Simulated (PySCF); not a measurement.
**Core-level binding energies of 2-oxetanone**

2-oxetanone, C₃H₄O₂.
Z-matrix (Å and degrees, GFN2-xTB geometry), rows numbered from 1:
```
O 
C   1  1.1862
C   2  1.5193  1  136.47
C   3  1.5328  2   82.97  1   179.96
O   2  1.3575  1  129.39  3   179.98
H   3  1.0864  2  114.71  1   -64.31
H   3  1.0864  2  114.67  1    64.24
H   4  1.0904  3  116.25  2  -113.64
H   4  1.0905  3  116.24  2   113.70
```

Theory: delta-SCF UKS SCAN, pcX-2 on the ionised atom, pcseg-1 elsewhere, spin-free X2C in PySCF. Each binding energy is the total energy of the core-ionised species, with the hole localised on one atom, minus that of the ground state; both are solved self-consistently, so orbital relaxation is included.

Question: What binding energy does each computed site have?

Answer: 
```json
{"atom(s)": "C3", "environment": "sp3 carbon next to a carbonyl", "level": "C 1s", "binding energy (eV)": "291.80", "above the level's lowest (eV)": "0.00", "count": "1"}
{"atom(s)": "C4", "environment": "sp3 carbon bound to oxygen", "level": "C 1s", "binding energy (eV)": "293.06", "above the level's lowest (eV)": "+1.26", "count": "1"}
{"atom(s)": "C2", "environment": "ester carbonyl carbon", "level": "C 1s", "binding energy (eV)": "294.90", "above the level's lowest (eV)": "+3.10", "count": "1"}
{"atom(s)": "O1", "environment": "ester carbonyl oxygen", "level": "O 1s", "binding energy (eV)": "538.14", "above the level's lowest (eV)": "0.00", "count": "1"}
{"atom(s)": "O5", "environment": "ester single-bonded oxygen", "level": "O 1s", "binding energy (eV)": "539.51", "above the level's lowest (eV)": "+1.37", "count": "1"}
```

The listed C 1s values span 3.10 eV, from C3 (bonded to 2 C and 2 H) to C2 (bonded to O (double bond), O and C). The widest gap between neighbouring values is 1.84 eV, between 293.06 and 294.90 eV.

Lowest listed O 1s: O1, bonded to C (double bond). Highest, 1.37 eV above it: O5, bonded to 2 C. Summing the Pauling electronegativity differences to the bonded atoms, each weighted by its formal bond order, gives -1.78 for the lowest site and -1.78 for the highest; the sum is the same at every site.

Question: Which photon energy gives electrons from C 1s of C2 a kinetic energy of 150 eV, and what is their de Broglie wavelength?

Answer: hν = 294.90 + 150 = 444.90 eV, recoil neglected; λ = 12.264 Å/√(E/eV) = 1.00 Å.

Question: Which effective nuclear charge Zeff reproduces each element's mean 1s value in the hydrogen-like formula E = 13.606 eV × Zeff²?

Answer: C (Z = 6): mean 293.3 eV, Zeff = 4.64, Z − Zeff = 1.36; O (Z = 8): mean 538.8 eV, Zeff = 6.29, Z − Zeff = 1.71. Means run over the listed sites, weighted by atom count.

Geometry: GFN2-xTB; no solvent, vibrations or thermal averaging.

The run took 20 s wall on Arm Neoverse V2, one thread, on a shared host.
